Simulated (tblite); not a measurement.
C₄H₁₀NO (doublet state).
Numbering: `[CH3:1][CH2:2][N:3]([O:4])[CH2:5][CH3:6]` (hydrogens: H7, H8, H9 on C1; H10, H11 on C2; H12, H13 on C5; H14, H15, H16 on C6)

Structure optimised with GFN2-xTB, isolated species. This method treats the open shell by occupation alone, without spin polarisation.

**Question.** What internal coordinates does the optimisation give?

**Answer.** 
```
                   bond  length (Å)
           C1–C2, C5–C6       1.530
           C2–N3, N3–C5       1.441
                  N3–O4       1.277
 C1–H7 and 5 like bonds       1.087
C2–H10 and 3 like bonds       1.094
```

Bonds in one row agree within 0.01 Å and their mean is given. A selection of angles:
```
     angle  degrees
  C2–C1–H7    109.0
  C2–C1–H9    111.1
  H7–C1–H8    109.0
  C1–C2–N3    111.7
 C1–C2–H10    111.0
 C1–C2–H11    108.5
 N3–C2–H10    108.6
 N3–C2–H11    107.7
H10–C2–H11    109.2
  C2–N3–O4    119.4
  C2–N3–C5    120.5
  N3–C5–C6    112.6
 C6–C5–H12    109.7
H14–C6–H15    108.5
```

Dihedral angles: C1–C2–N3–O4 -67° (synclinal); C2–N3–C5–C6 -69° (synclinal). The mirror-image conformer, all signs reversed, is as good.

Of the pairs four or more bonds apart, O4···H7 is among the closest relative to their van der Waals radii: 2.70 Å, 99 % of the sum of Bondi's values. N3 (nitrogen bonded to 2 C and O) is planar (angles 120.5°, 120.0° and 119.4°, sum 359.8°, 0.03 Å off the plane of its three neighbours).

Point group: C1 (no symmetry element, even within 0.4 Å). Its GFN2-xTB frequencies are all real (lowest 65 cm⁻¹). 2 starts were optimised and ended at 0.00 and 1.60 kcal/mol (GFN2-xTB); the lowest of these is shown.

The numbers are calculated, not measured.

Wall-clock times with 16 atoms in the input: GFN2-xTB harmonic vibrations run, 0.38 s; GFN2-xTB geometry optimisation, 0.95 s. They ran on one thread of Arm Neoverse V1. This isn't a like-for-like benchmark. The hosts were shared, so the times are rough.
